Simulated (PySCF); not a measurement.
Gas-phase reaction: CH₃COOH → CO₂ + CH₄

Method: PySCF energies plus ideal-gas RRHO corrections (1 bar). Table values come from the NASA 1993 polynomials. † marks an energy on the PBE0/def2-TZVP geometry and frequencies; other levels use their own. CCSD(T) freezes the core. 6-31G* has spherical d functions here. All species are closed-shell singlets. B3LYP is the form with VWN-RPA correlation. CCSD(T) isn't extrapolated to the basis-set limit; its ΔH°(298 K) is -53.0 kJ in def2-SVP and -42.1 kJ in def2-TZVPP. The harmonic model lacks anharmonicity and excited electronic states, which grow with temperature; levels with a mode under 35 cm⁻¹ are left out. Internal rotation in CH₃COOH is treated as a harmonic vibration of one conformer, which makes the entropy rough.

```
level                ΔH°(298 K), kJ  minus table  ΔG°(1600 K), kJ
-------------------  --------------  -----------  ---------------
table                         -35.9            -           -218.4
B3LYP/def2-TZVP†              -57.0        -21.1           -227.7
BLYP/def2-TZVP†               -73.7        -37.8           -244.4
CCSD(T)/def2-TZVPP†           -42.1         -6.2           -212.9
HF/6-31G*                     -61.7        -25.8           -239.7
HF/def2-TZVP†                 -59.6        -23.7           -230.4
PBE/def2-SVP                  -38.8         -2.9           -209.4
PBE0/def2-SVP†                -25.2         10.7           -195.9
PBE0/def2-TZVP                -34.5          1.4           -205.3
LDA/def2-TZVP†                  6.0         41.9           -164.8
ωB97M-V/def2-TZVP†            -34.6          1.3           -205.3
```
